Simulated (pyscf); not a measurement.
cyclic C₂H₃N (SMILES [C]1CN1) [singlet] + H₂ → C⁻≡N⁺–CH₃ + H₂, a multi-bond step (singlet surface; C–C, H–N, H–H broken, C–H, H–H formed). Structures and frequencies: ωB97X-D3(BJ)/def2-SVP in PySCF. Energies in kcal/mol from the separated reactants.

AM1 to PM7: differences of heats of formation from MOPAC, which are fitted to 298 K values and so differ in kind from electronic energies by zero-point and thermal terms. 

**Question.** In single points PM6 puts the saddle at 56.4 kcal/mol and the reaction energy at -48.4 kcal/mol. Should these be trusted to within a few kcal/mol? Compare with ωB97M-D3(BJ)/def2-TZVP.

**Answer.** ωB97M-D3(BJ)/def2-TZVP gives ΔE‡ = 40.9 kcal/mol and ΔE = -52.3 kcal/mol. PM6 lies 15.5 kcal/mol over it in the barrier and 3.9 kcal/mol over it in the reaction energy, so on this step it does not hold to within 3.0 kcal/mol. ωB97M-D3(BJ)/def2-TZVP has limits of its own. cyclic C₂H₃N (SMILES [C]1CN1) [singlet] lies 74.8 kcal/mol over its isomer H₃C–C≡N (electronic energy, ωB97M-D3(BJ)/def2-TZVP). C⁻≡N⁺–CH₃ lies 22.5 kcal/mol over its isomer H₃C–C≡N (electronic energy, ωB97M-D3(BJ)/def2-TZVP). This is the saddle that the search found; another between the same sides may lie lower.
